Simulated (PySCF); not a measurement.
A series of substituents X on one scaffold: ethyl-X. All species are isolated molecules in the gas phase. One relaxed conformer stands for each flexible species; it need not be the lowest. Strings in code marks are SMILES.

A: X = H
B: X = carboxy (`CCC(=O)O` (C–C–C–O torsion 0°, O–C–O–H torsion 0°))
C: X = methoxy (`CCOC` (C–C–O–C torsion 73°))
D: X = methylsulfinyl (`C([S@@](=O)C)C` (C–C–S–O torsion 44°))
E: X = germyl
F: X = mercapto

Q: Put the candidates in order of HOMO, lowest first, for PBE-D3(BJ)/def2-TZVP // B3LYP-D3(BJ)/def2-TZVP in PySCF.

A: A (-8.14 eV), E (-7.04 eV), B (-6.43 eV), C (-5.73 eV), F (-5.51 eV), D (-5.23 eV)
